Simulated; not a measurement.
The gradient vanishes at this geometry of acetonitrile (point group Cs).

```xyz
6

C     -0.4545    -0.0649     0.0123
C      0.9587    -0.4454     0.1632
N      1.9276     0.3628    -0.0804
H     -0.9507    -0.6934    -0.7321
H     -0.9838    -0.1426     0.9658
H     -0.4974     0.9835    -0.3287
```
Charge 0, spin multiplicity 3.

Problem. A frequency calculation with r2SCAN/def2-TZVP, unrestricted as run follows. What does it show?

Solution. Minimum. Vibrational wavenumbers (cm⁻¹): 244, 418, 906, 909, 1010, 1333 (the lowest ones). At this level the state lies 4.33 eV above the end found at multiplicity 1. At this point <S²> = 2.01.
